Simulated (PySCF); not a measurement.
H3Si, SMILES [SiH3] (connectivity only; charge and spin as stated), charge +1, multiplicity 1. Heavy atoms are numbered as in [SiH3:1]. Hydrogens are named by the atom that carries them.

Geometry optimised at B3LYP-D3(BJ)/def2-TZVPD. The multiplicity is an assumed one; other spin states were not compared. The isomer is the one that the SMILES or the coordinates give; other isomers of the formula were not compared.

All values below come from PBE/def2-TZVPD (PySCF).

Mulliken values depend strongly on the basis, most of all with diffuse functions as here. Atomic charges (e), one atom of each kind:

```json
[
 {"atom": "Si1 (SiH3)", "meta-Löwdin": "0.91", "Mulliken": "0.52", "IAO": "1.00"},
 {"atom": "H on Si1", "meta-Löwdin": "0.03", "Mulliken": "0.16", "IAO": "0.00"}
]
```
